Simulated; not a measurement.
Which method gave which barrier?

Saddle point of C₂H₆O₂, singlet (C₂H₄O (CC=O) + H₂O → C₂H₄O (C=CO) + H₂O; bonds formed: H1–O7, O5–H6; bonds broken: H1–C2, H6–O7), PBE0-D4/def2-TZVP structure:

```xyz
10
angstrom
H -0.4405 -0.8142 0.1921
C 0.9098 -0.5319 -0.2753
C 0.7619 0.8309 0.0079
H 1.5547 1.3676 0.5471
O -0.3094 1.4740 -0.1978
H -1.1932 0.5477 -0.1445
O -1.6060 -0.5033 0.0987
H 1.8260 -1.0127 0.0437
H 0.5264 -0.8794 -1.2345
H -2.0297 -0.4787 0.9626
```

Basis: def2-TZVPP, with def2-QZVPP for the basis limit; cores frozen in the correlated methods. Extrapolation: Hartree–Fock as exp(−7.88 √X), correlation as X^−2.97. Four methods, as single points on the PBE0-D4 structures, gave these electronic barriers from the start structure: 1.325, 1.572, 1.879, 2.717 eV.

Q: The methods were, in alphabetical order, CCSD(T), HF, PBE-D4, PBE0-D4. Which gave which? (Judge from chemistry; the calculation decides.)

A: Computed: PBE-D4 1.325; PBE0-D4 1.572; CCSD(T) 1.879; HF 2.717 eV. For comparison, CCSD(T) at an estimated basis limit (MP2 extrapolated from triple and quadruple zeta, plus CCSD(T) − MP2 in triple zeta) gives 1.898 eV.

No T1 diagnostic of these runs exceeds 0.017.

For scale, one of the runs: CCSD(T)/def2-TZVPP, 208 basis functions (an equivalent command: `dft run in.yaml --threads 4`). Hardware: 4 CPU threads, shared host. Wall time 42 s; peak host memory 3.1 GiB.
